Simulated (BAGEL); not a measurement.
# HF/aug-cc-pVDZ (density fitting with qzvpp-jkfit) run of BH3S2 (SMILES SBS)

Aim: the vertical electron affinity of BH3S2 at HF/aug-cc-pVDZ (density fitting with qzvpp-jkfit), from 2 runs. 

Program for the calculation: BAGEL 1.2.2.

1 further run of the same task is left out (set aside as unsound or not needed). Runs told in other sessions of the task aren't counted.

## Step 1: Starting point

BH3S2: 6 atoms, total charge 0, spin state singlet. As SMILES, `SBS`. The shape is that of a PBE0-D4/def2-TZVP optimisation. This is one conformer, not always the lowest.

Bond lengths: S1–B2 1.783 Å, B2–S3 1.787 Å, S1–H4 1.346 Å, B2–H5 1.190 Å, S3–H6 1.342 Å. Angles: S1–B2–S3 122.5°, S1–B2–H5 116.2°, S3–B2–H5 121.4°, B2–S1–H4 98.9°, B2–S3–H6 97.3°.

## Step 2: The energy at HF/aug-cc-pVDZ (density fitting with qzvpp-jkfit)

hf.json

```json
{ "bagel" : [

{
  "title" : "molecule",
  "basis" : "aug-cc-pvdz.json",
  "df_basis" : "qzvpp-jkfit",
  "angstrom" : true,
  "geometry" : [
    { "atom" : "S", "xyz" : [   -0.819900,   -0.605200,   -1.516500 ] },
    { "atom" : "B", "xyz" : [    0.091400,   -0.453600,    0.008900 ] },
    { "atom" : "S", "xyz" : [    0.333100,    1.114800,    0.829800 ] },
    { "atom" : "H", "xyz" : [   -1.145600,    0.688100,   -1.694600 ] },
    { "atom" : "H", "xyz" : [    0.535500,   -1.462200,    0.457500 ] },
    { "atom" : "H", "xyz" : [    1.047600,    0.654100,    1.868800 ] }
  ]
},
{ "title" : "hf" },
{ "title" : "print", "file" : "orbitals.molden", "orbitals" : true }

]}
```

The basis set aug-cc-pVDZ is read from a file made from the Basis Set Exchange's data (not shown).

On the command line:

```console
$ BAGEL_NUM_THREADS=1 BAGEL hf.json > hf.out
```

What it wrote:

```text
* using 1 threads per process

  ===============================================================
  ===============================================================

  *** Geometry ***

  { "atom" : "S", "xyz" : [     -1.549386,     -1.143662,     -2.865770 ] },
  { "atom" : "B", "xyz" : [      0.172721,     -0.857180,      0.016819 ] },
  { "atom" : "S", "xyz" : [      0.629468,      2.106667,      1.568095 ] },
  { "atom" : "H", "xyz" : [     -2.164870,      1.300321,     -3.202330 ] },
  { "atom" : "H", "xyz" : [      1.011948,     -2.763158,      0.864550 ] },
  { "atom" : "H", "xyz" : [      1.979677,      1.236070,      3.531520 ] },

  Number of auxiliary basis functions:      385

  Since a DF basis is specified, we compute 2- and 3-index integrals:
    o Being stored without compression. Storage requirement is 0.033 GB

  Number of basis functions:      104
  Number of electrons      :       40

    * METHOD: MOLECULE                             0.13

  *** RHF ***

  === Nuclear Repulsion ===
   119.7687152675

      * DIIS with orbital gradients will be used.

  === RHF iteration (aug-cc-pvdz.json) ===
      0       -821.40421895          0.01603793           0.04
      1       -821.52847881          0.00841460           0.04
      2       -821.55603476          0.00154601           0.04
      3       -821.55798422          0.00029970           0.04
      4       -821.55807652          0.00009854           0.04
      5       -821.55808658          0.00002441           0.04
      6       -821.55808717          0.00000676           0.04
      7       -821.55808721          0.00000221           0.04
      8       -821.55808722          0.00000082           0.04
      9       -821.55808722          0.00000023           0.04
     10       -821.55808722          0.00000007           0.04
     11       -821.55808722          0.00000002           0.04
     12       -821.55808722          0.00000001           0.04
    * SCF iteration converged.

    * Permanent dipole moment:
           (   -0.171226,    -0.075022,    -0.299514) a.u.

    * METHOD: HF                                   0.63

    * METHOD: PRINT                                0.02

  ===============================================================
```

It took 0.98 s on 1 thread of AMD EPYC 9R45 (Zen 5), shared host; peak memory 0.11 GiB.

## Step 3: The doublet anion, same level

input.json

```json
{ "bagel" : [

{
  "title" : "molecule",
  "basis" : "aug-cc-pvdz.json",
  "df_basis" : "qzvpp-jkfit",
  "angstrom" : true,
  "geometry" : [
    { "atom" : "S", "xyz" : [      -0.819900,      -0.605200,      -1.516500 ] },
    { "atom" : "B", "xyz" : [       0.091400,      -0.453600,       0.008900 ] },
    { "atom" : "S", "xyz" : [       0.333100,       1.114800,       0.829800 ] },
    { "atom" : "H", "xyz" : [      -1.145600,       0.688100,      -1.694600 ] },
    { "atom" : "H", "xyz" : [       0.535500,      -1.462200,       0.457500 ] },
    { "atom" : "H", "xyz" : [       1.047600,       0.654100,       1.868800 ] }
  ]
},

{
  "title" : "uhf",
  "charge" : -1,
  "nopen" : 1
},

{
  "title" : "print",
  "file" : "orbitals.molden",
  "orbitals" : true
}

]}
```

The basis set aug-cc-pVDZ is read from a file made from the Basis Set Exchange's data (not shown).

On the command line:

```console
$ BAGEL_NUM_THREADS=1 BAGEL input.json > input.out
```

What it wrote:

```text
* using 1 threads per process

  ===============================================================
  ===============================================================

  *** Geometry ***

  { "atom" : "S", "xyz" : [     -1.549386,     -1.143662,     -2.865770 ] },
  { "atom" : "B", "xyz" : [      0.172721,     -0.857180,      0.016819 ] },
  { "atom" : "S", "xyz" : [      0.629468,      2.106667,      1.568095 ] },
  { "atom" : "H", "xyz" : [     -2.164870,      1.300321,     -3.202330 ] },
  { "atom" : "H", "xyz" : [      1.011948,     -2.763158,      0.864550 ] },
  { "atom" : "H", "xyz" : [      1.979677,      1.236070,      3.531520 ] },

  Number of auxiliary basis functions:      385

  Since a DF basis is specified, we compute 2- and 3-index integrals:
    o Being stored without compression. Storage requirement is 0.033 GB

  Number of basis functions:      104
  Number of electrons      :       40

    * METHOD: MOLECULE                             0.13

  *** Open-shell HF ***

  === Nuclear Repulsion ===
   119.7687152675

      * DIIS with orbital gradients will be used.

  === UHF iteration (aug-cc-pvdz.json) ===
      0       -821.16371124          0.04777462           0.08
      1       -821.27566839          0.04844287           0.08
      2       -821.29482613          0.04023366           0.08
      3       -821.49722628          0.01196157           0.09
      4       -821.51742895          0.00247223           0.08
      5       -821.52067908          0.00059141           0.08
      6       -821.52181748          0.00034144           0.08
      7       -821.52267363          0.00019266           0.08
      8       -821.52293255          0.00013532           0.08
      9       -821.52319016          0.00015046           0.08
     10       -821.52324420          0.00006811           0.08
     11       -821.52328791          0.00003270           0.09
     12       -821.52329425          0.00001979           0.09
     13       -821.52329598          0.00001396           0.08
     14       -821.52329715          0.00000844           0.08
     15       -821.52329761          0.00000428           0.08
     16       -821.52329774          0.00000204           0.08
     17       -821.52329776          0.00000142           0.08
     18       -821.52329779          0.00000078           0.09
     19       -821.52329780          0.00000026           0.08
     20       -821.52329780          0.00000012           0.08
     21       -821.52329780          0.00000006           0.08
     22       -821.52329780          0.00000003           0.08
     23       -821.52329780          0.00000001           0.08
     24       -821.52329780          0.00000001           0.08
    * SCF iteration converged.

    * S^2 (UHF) is 0.7503

    * Permanent dipole moment:
           (    2.935636,    -0.883293,     4.542487) a.u.

    * METHOD: UHF                                  2.18

    * METHOD: PRINT                                0.02

  ===============================================================
```

It took 2.5 s on 1 thread of AMD EPYC 9R45 (Zen 5), shared host; peak memory 0.11 GiB.

## Step 4: Summary of results

At HF/aug-cc-pVDZ (density fitting with qzvpp-jkfit):

| quantity | value |
| --- | --- |
| singlet BH3S2: total energy | -821.55809 Eh |
| singlet BH3S2: dipole moment | 0.90 D |
| singlet BH3S2: HOMO energy | -10.20 eV |
| singlet BH3S2: LUMO energy | 1.02 eV |
| singlet BH3S2: HOMO–LUMO gap | 11.23 eV |
| doublet anion: total energy | -821.52330 Eh |
| doublet anion: ⟨S²⟩ | 0.750 |
| vertical electron affinity (to the doublet anion) | -0.947 eV |

What this shows: The anion lies 0.95 eV (21.8 kcal/mol) above the neutral: the electron isn't bound at this level, and such a value depends on the basis. Hartree–Fock misses the correlation that binds many anions.
